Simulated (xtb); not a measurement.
xtb input (GFN2-xTB):

```bash
xtb mol.xyz --gfn 2 --ohess tight --chrg -1 --uhf 1
```
mol.xyz:
```
6

N     -0.68154928    -0.04908997     0.07800215
C      0.65879825     0.04768154    -0.07373889
O      1.38117745    -0.85916680    -0.12987499
H     -1.07985657    -0.96179817     0.13632649
H     -1.27414134     0.75133538     0.09225556
H      0.95580105     1.09682965    -0.13889380
```

End of the output:

```

    mode    ω/cm⁻¹     T·S(HO)/kcal·mol⁻¹    T·S(FR)/kcal·mol⁻¹   T·S(vib)
   ------------------------------------------------------------------------
       1    211.19    -0.60624 ( 99.69%)    -0.62911 (  0.31%)    -0.60631
   ------------------------------------------------------------------------

   temp. (K)  partition function   enthalpy   heat capacity  entropy
                                   cal/mol     cal/K/mol   cal/K/mol   J/K/mol
 298.15  VIB   1.86                  653.766      5.438      3.428
         ROT  0.118E+05              888.752      2.981     21.616
         INT  0.220E+05             1542.519      8.418     25.044
         TR   0.292E+27             1481.254      4.968     37.324
         TOT                        3023.7726    13.3866    62.3675   260.9458

       T/K    H(0)-H(T)+PV         H(T)/Eh          T*S/Eh         G(T)/Eh
   ------------------------------------------------------------------------
    298.15    0.481869E-02    0.445680E-01    0.296328E-01    0.149352E-01
   ------------------------------------------------------------------------

         :::::::::::::::::::::::::::::::::::::::::::::::::::::
         ::                  THERMODYNAMIC                  ::
         :::::::::::::::::::::::::::::::::::::::::::::::::::::
         :: total free energy         -10.726955691818 Eh   ::
         ::.................................................::
         :: total energy              -10.741890881076 Eh   ::
         :: zero point energy           0.039749335940 Eh   ::
         :: G(RRHO) w/o ZPVE           -0.024814146682 Eh   ::
         :: G(RRHO) contrib.            0.014935189258 Eh   ::
         :::::::::::::::::::::::::::::::::::::::::::::::::::::

optimized geometry written to: xtbopt.xyz

           -------------------------------------------------
          | TOTAL ENERGY              -10.741890881076 Eh   |
          | TOTAL ENTHALPY            -10.697322856773 Eh   |
          | TOTAL FREE ENERGY         -10.726955691818 Eh   |
          | GRADIENT NORM               0.000247842401 Eh/α |
          | HOMO-LUMO GAP               7.178362721809 eV   |
           -------------------------------------------------

------------------------------------------------------------------------
------------------------------------------------------------------------
 total:
 SCF:
 ANC optimizer:
 analytical hessian:
```
